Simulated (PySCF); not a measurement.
Numbering as in the mapped SMILES `[CH3:1][CH:2]([CH3:3])[N+:4](=[O:5])[O-:6]`. Each H is labelled by its parent atom.

GIAO shifts from PySCF 2.14.0 with density-fitted response routines on PBE0-D3(BJ)/def2-SVP geometries (one conformer, non-relativistic, equivalent nuclei averaged), against TMS at the same level and in the same medium; PCM means IEF-PCM chloroform.

Measured (solution, not stated per compound (mostly CDCl3 or CCl4); Pretsch, Buehlmann, Badertscher, Structure Determination of Organic Compounds, 4th ed. (2009)): C2 78.8, C1/C3 20.8, H(C2) 4.44, H(C1)/H(C3) 1.53 ppm.

Task: Which unscaled values do PBE0/pcSseg-1, PCM; WP04/pcSseg-1, PCM; wB97X-D/pcSseg-1, PCM give, and how close are they?

Result: 
| atoms | measured | PBE0/pcSseg-1, PCM | WP04/pcSseg-1, PCM | wB97X-D/pcSseg-1, PCM |
| --- | --- | --- | --- | --- |
| C2 | 78.8 | 83.3 | 88.4 | 83.9 |
| C1/C3 | 20.8 | 23.4 | 24.7 | 23.4 |
| H(C2) | 4.44 | 4.36 | 4.36 | 4.33 |
| H(C1)/H(C3) | 1.53 | 1.53 | 1.57 | 1.53 |

Mean absolute error for ¹³C: PBE0/pcSseg-1, PCM 3.5, WP04/pcSseg-1, PCM 6.8, wB97X-D/pcSseg-1, PCM 3.9 ppm.

Mean absolute error for ¹H: PBE0/pcSseg-1, PCM 0.04, WP04/pcSseg-1, PCM 0.06, wB97X-D/pcSseg-1, PCM 0.06 ppm.

Wall time of the runs with 13 atoms in the input: WP04/pcSseg-1 NMR shielding, 17 s; PBE0/pcSseg-1 NMR shielding, 17 s; wB97X-D/pcSseg-1 NMR shielding, 20 s. They ran on one thread of Intel Xeon Platinum 8259CL. The times give a sense of scale, and aren't a controlled comparison. The hosts were shared with other jobs, which can slow a run.
